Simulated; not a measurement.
System: HgI2 (Cmc2₁, No. 36). Method: HSE06 (plane waves, PAW).

Numerical settings: plane-wave cutoff 500 eV, 6×6×2 k mesh (along the axes of the cell as run), gaussian smearing 0.02 eV, scalar-relativistic PAW data made under PBE.

Cell (relaxed with r²SCAN):

```cif
data_Hg2I4
_chemical_formula_sum 'Hg2 I4'
_space_group_name_H-M_alt 'P 1'
_space_group_IT_number 1
_cell_length_a 4.47552
_cell_length_b 4.47552
_cell_length_c 14.15735
_cell_angle_alpha 90.000
_cell_angle_beta 90.000
_cell_angle_gamma 113.134
loop_
_space_group_symop_operation_xyz
  'x, y, z'
loop_
_atom_site_label
_atom_site_type_symbol
_atom_site_fract_x
_atom_site_fract_y
_atom_site_fract_z
_atom_site_occupancy
Hg1 Hg 0.65460 0.34540 0.00086 1
Hg2 Hg 0.34540 0.65460 0.50086 1
I1 I 0.60016 0.39984 0.63050 1
I2 I 0.39984 0.60016 0.13050 1
I3 I 0.08891 0.91109 0.37194 1
I4 I 0.91109 0.08891 0.87194 1
```

Q: Predict the band gap.

A: 
- band gap: 3.15 eV (on the SCF k mesh)

Note: the cell comes from a level without a dispersion term, which matters for the spacing of layers, chains or molecules; cell and atoms aren't relaxed at this level (largest force component 0.09 eV/Å); the cell has widely spaced layers and the level no dispersion term, so their spacing and the moduli can rest on weak binding.

Spin–orbit coupling is not included; with these elements it can move the gap by several tenths of an eV or more.

Static lattice: no zero-point or thermal effects.

The program is an electronic-structure code.
